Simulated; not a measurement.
hcp Li (model structure): lattice parameter c by level of theory

No measured value is used here. The PBEsol value is the PBE cell left unchanged, since the stress there was already small (about 0.015 GPa), so the two levels agree closely but not exactly.

```tsv
level (code)	value (Å)
LDA	…
PBE	5.001
PBEsol	5.001
PBE-D3(BJ)	4.837
PBE-D4	4.984
rVV10	4.965
r²SCAN	…
```

Complete the blanks.


- LDA, value (Å): 4.898
- r²SCAN, value (Å): 5.060

The program's density-functional and Hartree–Fock values are scalar-relativistic unless marked +SOC, with PAW data made under PBE.

A model structure was made by putting elements into a prototype or built by hand; it is no filed structure, need not be a known phase, and can be a saddle point held by its symmetry.
